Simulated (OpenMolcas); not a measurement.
# doublet HCl+, step by step

We compute a series of 9 runs (ROHF/3-21G, CASSCF(7,5)/3-21G, CASPT2(7,5)/3-21G, CASPT2[IPEA 0](7,5)/3-21G, SC-NEVPT2(7,5)/3-21G, PC-NEVPT2(7,5)/3-21G, MC-PDFT[tPBE](7,5)/3-21G, MRCI(7,5)/3-21G, and more) of doublet HCl+. 

The results are computed with OpenMolcas 26.06.

1 further run of the same task is left out (set aside as unsound or not needed).

### 1 The system as given

HCl+: 2 atoms, total charge +1, spin state doublet. SMILES of the parent species: `Cl`. The coordinates come from a PBE0-D4/def2-TZVP relaxation. That shape belongs to the parent species and isn't relaxed for this state.

Bond lengths: Cl1–H2 1.279 Å.

### 2 The energy at ROHF/3-21G (run 1)

Input file step1.input:

```
&GATEWAY
 BasLib
 $CurrDir
 Coord
 2
 bohr
 Cl     1.03179046    -0.33731611     0.53063510
 H     -1.03179046     0.33731611    -0.53063510
 Basis
 3-21G
 Group
 NoSym

&SEWARD

&SCF
 UHF
 Charge
 1
 Spin
 2
 PrOrbitals
 1 1

&RASSCF
 FileOrb
 $Project.UnaOrb
 Spin
 2
 Nactel
 1 0 0
 Inactive
 8
 Ras2
 1
 OutOrbitals
 Canonical
 OrbListing
 Nothing
```

The basis set 3-21G is read from a file made from the Basis Set Exchange's data (not shown).

The run is started by

```bash
export MOLCAS_MEM=1860
pymolcas step1.input > step1.log
```

The program printed:

```text
--- Start Module: gateway ---
[...]
--- Stop Module: gateway /rc=_RC_ALL_IS_WELL_ ---
[...]
      Basis functions           15
[...]
--- Start Module: scf ---
[...]
       Convergence after  20 Iterations
[...]
::    Total SCF energy                               -457.4329768211
[...]
      Total spin, S                                     0.5012521577
[...]
--- Stop Module: scf /rc=_RC_ALL_IS_WELL_ ---
--- Start Module: rasscf ---
[...]
      Number of active orbitals                  1
[...]
      Spin quantum number                      0.5
[...]
      Active orbitals                            1
[...]
      Number of CSFs                             1
[...]
      Number of root(s) required                 1
[...]
      Convergence after  5 iterations
[...]
      printout of CI-coefficients larger than  0.05 for root  1
      energy=    -457.432246
      conf/sym  1     Coeff  Weight
             1  u   1.00000 1.00000
      Natural orbitals and occupation numbers for root  1
      sym 1:   1.000000
      ************************************************************************************************************************
      *                                                    Final results                                                     *
[...]
::    RASSCF root number  1 Total energy:   -457.43224645
[...]
      Total electronic charge=   17.000000
      Total            charge=    1.000000
[...]
      Dipole Moment (debye):
      Origin of the operator (angstrom)=    0.5154   -0.1685    0.2651
                   X= -2.0655E+00               Y=  6.7527E-01               Z= -1.0623E+00           Total=  2.4189E+00
      Center of Charge (angstrom)
[...]
--- Stop Module: rasscf /rc=_RC_ALL_IS_WELL_ ---
[...]
```

Run time: 2.4 s. Hardware: 1 thread of Arm Neoverse V1, shared host; peak memory 0.37 GiB.

### 3 A single-point energy at CASSCF(7,5)/3-21G (run 2)

Input file step2.input:

```
&GATEWAY
  BasLib = $CurrDir
  Coord
  2
  bohr
  Cl     1.03179046    -0.33731611     0.53063510
  H     -1.03179046     0.33731611    -0.53063510
  Basis = 3-21G
  Group = NoSym

&SEWARD

&RASSCF
  FileOrb = $CurrDir/step1.RasOrb
  Spin = 2
  Nactel = 7 0 0
  Inactive = 5
  Ras2 = 5
  OrbListing = Nothing
  OrbAppear = Compact
```

The basis set 3-21G is read from a file made from the Basis Set Exchange's data (not shown).

The run is started by

```bash
export MOLCAS_MEM=1860
pymolcas step2.input > step2.log
```

The program printed:

```text
--- Start Module: gateway ---
[...]
--- Stop Module: gateway /rc=_RC_ALL_IS_WELL_ ---
--- Start Module: seward ---
[...]
      Basis functions           15
--- Stop Module: seward /rc=_RC_ALL_IS_WELL_ ---
--- Start Module: rasscf ---
[...]
      Number of active orbitals                  5
[...]
      Spin quantum number                      0.5
[...]
      Active orbitals                            5
[...]
      Number of CSFs                            40
[...]
      Number of root(s) required                 1
[...]
      Convergence after  9 iterations
[...]
      printout of CI-coefficients larger than  0.05 for root  1
      energy=    -457.452332
      conf/sym  11111     Coeff  Weight
             1  222u0  -0.99310 0.98625
            22  202u2  -0.10914 0.01191
      Natural orbitals and occupation numbers for root  1
      sym 1:   1.999243   1.974986   1.999812   1.000000   0.025959
      ************************************************************************************************************************
      *                                                    Final results                                                     *
[...]
::    RASSCF root number  1 Total energy:   -457.45233153
[...]
      Total electronic charge=   17.000000
      Total            charge=    1.000000
[...]
      Dipole Moment (debye):
      Origin of the operator (angstrom)=    0.5154   -0.1685    0.2651
                   X= -1.8816E+00               Y=  6.1513E-01               Z= -9.6766E-01           Total=  2.2034E+00
      Center of Charge (angstrom)
[...]
--- Stop Module: rasscf /rc=_RC_ALL_IS_WELL_ ---
[...]
```

It took 1.7 s on 1 thread of Arm Neoverse V1, shared host; peak memory 0.37 GiB.

Runs 3 to 7 aren't shown in full; the table further down has their settings and results.

### 4 A single-point energy at MRCI(7,5)/3-21G (run 8)

Input file step8.inp:

```
* ClH MRCI
>>> EXPORT MOLCAS_PRINT=2

&gateway
  baslib=$CurrDir
  coord
  2
  bohr
  Cl     1.03179046    -0.33731611     0.53063510
  H     -1.03179046     0.33731611    -0.53063510
  basis=3-21G
  group=NoSym

&seward

&rasscf
  fileorb=$CurrDir/step2.RasOrb
  spin=2
  nactel=7 0 0
  inactive=5
  ras2=5
  orblisting=Nothing
  orbappear=Compact

&motra
  lumorb
  frozen=5

&guga
  electrons=7
  spin=2
  inactive=0
  active=5
  ciall=1

&mrci
  sdci
```

The basis set 3-21G is read from a file made from the Basis Set Exchange's data (not shown).

The run is started by

```bash
export MOLCAS_MEM=1860
pymolcas step8.inp > step8.log
```

The program printed:

```text
--- Start Module: gateway ---
[...]
--- Stop Module: gateway /rc=_RC_ALL_IS_WELL_ ---
[...]
      Basis functions           15
[...]
      Number of active orbitals                  5
[...]
      Spin quantum number                      0.5
[...]
      Active orbitals                            5
[...]
      Number of CSFs                            40
[...]
      Number of root(s) required                 1
[...]
      Convergence after  4 iterations
[...]
      printout of CI-coefficients larger than  0.05 for root  1
      energy=    -457.452332
      conf/sym  11111     Coeff  Weight
             1  222u0  -0.99310 0.98625
            22  202u2  -0.10914 0.01191
      Natural orbitals and occupation numbers for root  1
      sym 1:   1.999243   1.974986   1.999812   1.000000   0.025959
      ************************************************************************************************************************
      *                                                    Final results                                                     *
[...]
::    RASSCF root number  1 Total energy:   -457.45233153
[...]
      Dipole Moment (debye):
      Origin of the operator (angstrom)=    0.5154   -0.1685    0.2651
                   X= -1.8816E+00               Y=  6.1513E-01               Z= -9.6766E-01           Total=  2.2034E+00
      Center of Charge (angstrom)
[...]
      *** WARNING: Default frozen orbitals is overwritten by user input.
      *** Default values:   5
[...]
--- Start Module: guga ---
[...]
--- Stop Module: guga /rc=_RC_ALL_IS_WELL_ ---
--- Start Module: mrci ---
[...]
       (But an ACPF correction will be computed)
       USE THE DEFAULT ACPF G-VALUE GFAC=  0.28571428571428570
[...]
                      CI ENERGY:  -457.48000381
[...]
                ACPF CORRECTION:    -0.00023599
[...]
      Total electronic charge=   17.000000
      Total            charge=    1.000000
[...]
     ACPF CORRECTION:     -0.00023599
[...]
  CI State   1     Total energy:   -457.48000381     QDav:     -0.00033152     QACPF:     -0.00023599
[...]
--- Stop Module: mrci /rc=_RC_ALL_IS_WELL_ ---
[...]
```

Run time: 1.8 s. Hardware: 1 thread of Arm Neoverse V1, shared host; peak memory 0.37 GiB.

### 5 The energy at MRACPF(7,5)/3-21G (run 9)

Input file step9.input:

```
* ClH MR-ACPF
&GATEWAY
BasLib = $CurrDir
Coord
2
bohr
Cl     1.03179046    -0.33731611     0.53063510
H     -1.03179046     0.33731611    -0.53063510
Basis = 3-21G
Group = NoSym
&SEWARD
&RASSCF
FileOrb = $CurrDir/step2.RasOrb
Spin = 2
Nactel = 7 0 0
Inactive = 5
Ras2 = 5
OrbListing = Nothing
OrbAppear = Compact
&MOTRA
LumOrb
Frozen = 5
&GUGA
Electrons = 7
Spin = 2
Inactive = 0
Active = 5
CIAll = 1
&MRCI
ACPF
```

The basis set 3-21G is read from a file made from the Basis Set Exchange's data (not shown).

The run is started by

```bash
export MOLCAS_MEM=1860
pymolcas step9.input > step9.log
```

The program printed:

```text
--- Start Module: gateway ---
[...]
--- Stop Module: gateway /rc=_RC_ALL_IS_WELL_ ---
[...]
      Basis functions           15
[...]
      Number of active orbitals                  5
[...]
      Spin quantum number                      0.5
[...]
      Active orbitals                            5
[...]
      Number of CSFs                            40
[...]
      Number of root(s) required                 1
[...]
      Convergence after  4 iterations
[...]
      printout of CI-coefficients larger than  0.05 for root  1
      energy=    -457.452332
      conf/sym  11111     Coeff  Weight
             1  222u0  -0.99310 0.98625
            22  202u2  -0.10914 0.01191
      Natural orbitals and occupation numbers for root  1
      sym 1:   1.999243   1.974986   1.999812   1.000000   0.025959
      ************************************************************************************************************************
      *                                                    Final results                                                     *
[...]
::    RASSCF root number  1 Total energy:   -457.45233153
[...]
      Dipole Moment (debye):
      Origin of the operator (angstrom)=    0.5154   -0.1685    0.2651
                   X= -1.8816E+00               Y=  6.1513E-01               Z= -9.6766E-01           Total=  2.2034E+00
      Center of Charge (angstrom)
[...]
      *** WARNING: Default frozen orbitals is overwritten by user input.
      *** Default values:   5
[...]
--- Start Module: guga ---
[...]
--- Stop Module: guga /rc=_RC_ALL_IS_WELL_ ---
--- Start Module: mrci ---
[...]
       USE THE DEFAULT ACPF G-VALUE GFAC=  0.28571428571428570
[...]
    MR ACPF CALCULATION.
[...]
            REFERENCE CI ENERGY:  -457.45233153
[...]
        ACPF CORRELATION ENERGY:    -0.02791045
                    ACPF ENERGY:  -457.48024198
[...]
      Total electronic charge=   17.000000
      Total            charge=    1.000000
[...]
  ACPF State   1     Total energy:   -457.48024198
[...]
--- Stop Module: mrci /rc=_RC_ALL_IS_WELL_ ---
[...]
```

It took 1.8 s on 1 thread of Arm Neoverse V1, shared host; peak memory 0.37 GiB.

### 6 The series

```tsv
run	level	active rule	inactive	energy (Eh)	wall time
1	ROHF/3-21G	–	–	-457.432246	2.4 s
2	CASSCF(7,5)/3-21G	full valence	5	-457.452332	1.7 s
3	CASPT2(7,5)/3-21G	full valence	5	-457.475783	1.7 s
4	CASPT2[IPEA 0](7,5)/3-21G	full valence	5	-457.476324	1.7 s
5	SC-NEVPT2(7,5)/3-21G	full valence	5	-457.473430	1.7 s
6	PC-NEVPT2(7,5)/3-21G	full valence	5	-457.473736	1.7 s
7	MC-PDFT[tPBE](7,5)/3-21G	full valence	5	-457.896331	1.9 s
8	MRCI(7,5)/3-21G	full valence	5	-457.480004	1.8 s
9	MRACPF(7,5)/3-21G	full valence	5	-457.480242	1.8 s
```

### 7 Results

| quantity | value |
| --- | --- |
| run 9, MRACPF(7,5)/3-21G: total energy | -457.48024 Eh |

Below the ROHF energy at the same shape and in the same basis (3-21G): CASSCF(7,5) -20.1 mEh; CASPT2(7,5) -43.5 mEh; CASPT2[IPEA 0](7,5) -44.1 mEh; SC-NEVPT2(7,5) -41.2 mEh; PC-NEVPT2(7,5) -41.5 mEh; MRCI(7,5) -47.8 mEh. Active-space methods hold only the correlation inside their space unless a perturbation or CI step follows. All runs together took 17 s, the longest 2.4 s.
